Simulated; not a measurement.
Two isomers of C5H8O: A = `C=C=C(C)OC`, B = `C=C(C)C(C)=O`.

Calculated with an electronic-structure code (gas phase, PBE0-D4/def2-TZVP geometries, no zero-point term in ΔE). CBS: MP2 limit from def2 TZ/QZ plus the TZ coupled-cluster correction, frozen cores. DFT in def2-TZVPP. B3LYP here is the variant with VWN-RPA as its local correlation; programs differ in this. Each species was taken in one conformer, which may not be the lowest.

(1) Which isomer does CCSD(T)/CBS put lower? Give the gap. (Estimate.)

(2) Give E(B) − E(A) in kJ/mol with HF/def2-TZVPP, PBE-D4, r2SCAN-D4, B3LYP, B3LYP-D4, B2PLYP, CCSD/def2-TZVPP. (Best estimate.)

Largest T1 diagnostic: 0.013.

Answers

(1) The calculation gave: B, by 182.1 kJ/mol.

(2) Computed: HF/def2-TZVPP -185.7, PBE-D4 -172.2, r2SCAN-D4 -178.8, B3LYP -169.5, B3LYP-D4 -173.0, B2PLYP -178.7, CCSD/def2-TZVPP -181.6. None reverses the order clearly.

The D4 term adds −3.6 kJ/mol with B3LYP and −1.7 kJ/mol with PBE0; it sums over pairs of atoms, weighted by their polarisabilities, and B3LYP, whose exchange is more repulsive, gets the larger term. From PBE to PBE0 (25 % exact exchange), in def2-TZVPP and without D4, E(B) − E(A) moves by −5.9 kJ/mol.

Wall-clock times of runs on species here (14 atoms): PBE-D4/def2-TZVPP single point (2 runs), 2.6 to 3.6 s each; CCSD(T)/def2-TZVPP single point (2 runs), 9.2 to 19 min each. They ran on 4 threads of Arm Neoverse V1 or Intel Xeon Platinum 8488C. The hosts were shared with other jobs. The program was a development build.
